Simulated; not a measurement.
Debugging the interaction energy of a dimer with the counterpoise correction of CH₄N₂, SMILES N=CN (unnamed code through its Python package).

Script `dimer_ch4n2.py`:
```python
"""Interaction energy of two CH4N2 molecules, with the counterpoise correction."""

import dft as az

FIRST = [
    ("N", (-0.8862, -0.858, -0.5529)),
    ("C", (-0.218, 0.185, -0.2154)),
    ("N", (0.94, 0.0446, 0.3957)),
    ("H", (-1.7111, -0.4672, -1.0343)),
    ("H", (-0.5065, 1.2281, -0.4161)),
    ("H", (1.2303, 0.7704, 1.0804)),
    ("H", (1.1518, -0.9031, 0.7424)),
]
SECOND = [
    ("N", (3.0929, 0.2197, -2.1754)),
    ("C", (2.5989, -0.9641, -2.2309)),
    ("N", (3.091, -1.9098, -1.4578)),
    ("H", (2.5104, 0.7524, -2.8401)),
    ("H", (1.7532, -1.2807, -2.8602)),
    ("H", (3.083, -2.8888, -1.8062)),
    ("H", (3.9815, -1.6868, -0.9883)),
]

def energy(atoms, ghosts=()):
    molecule = az.Crystal.molecule()
    for symbol, xyz in atoms:
        molecule = molecule.atom(symbol, xyz)
    calc = (
        molecule.calculation()
        .basis(gaussian="def2-SVP")
        .functional("pbe")
        .occupations("fermi_dirac", width=0.1)
    )
    deck = calc.input()
    if ghosts:
        deck = deck.set(az.key.basis.gaussian.ghost_atoms, [{"symbol": s, "position_ang": list(xyz)} for s, xyz in ghosts])
    return az.Session.from_dict(deck).plan().execute().report["free_energy_ev"]

# ghost atoms carry the functions of the partner
both = energy(FIRST + SECOND)
alone = energy(FIRST) + energy(SECOND)
ghosted = energy(FIRST, SECOND) + energy(SECOND, FIRST)
print(f"dimer {both:.6f} eV")
print(f"interaction, uncorrected   {23.060548 * (both - alone):8.3f} kcal/mol")
print(f"interaction, counterpoise  {23.060548 * (both - ghosted):8.3f} kcal/mol")
print(f"basis-set superposition    {23.060548 * (alone - ghosted):8.3f} kcal/mol")
```

```console
$ python dimer_ch4n2.py
Traceback (most recent call last):
  File "dimer_ch4n2.py", line 40, in <module>
    both = energy(FIRST + SECOND)
  File "dimer_ch4n2.py", line 37, in energy
    return az.Session.from_dict(deck).plan().execute().report["free_energy_ev"]
           ~~~~~~~~~~~~~~~~~~~~^^^^^^
dft.RefusalError: invalid value for `basis.gaussian`: such a run doesn't read scf.occupations; remove what it names
```

Find the fault and give the corrected script.

The fault: in this program a Gaussian-basis run takes no smearing. Mended:

```diff
--- before
+++ after
@@ -31,3 +31,2 @@
         .functional("pbe")
-        .occupations("fermi_dirac", width=0.1)
     )
```

With that change:

```console
$ python dimer_ch4n2.py
dimer -8147.502994 eV
interaction, uncorrected     -1.053 kcal/mol
interaction, counterpoise     0.504 kcal/mol
basis-set superposition       1.557 kcal/mol
```

Reading the output:
- Total energies depend on the basis set; only differences at equal settings carry meaning.
- The dimer is a generated trial pose of unrelaxed monomers, not a minimum, so the figure is no binding energy, and the basis set is small.
- This level lacks the dispersion part of the attraction (electrostatics and induction are there), which can decide the sign where the interaction is weak.
- Timing: 19 s on 1 thread of Arm Neoverse N1, on a shared host, peak memory 0.21 GiB.

(Lines on the test bed's own set-up are left out of the output.)
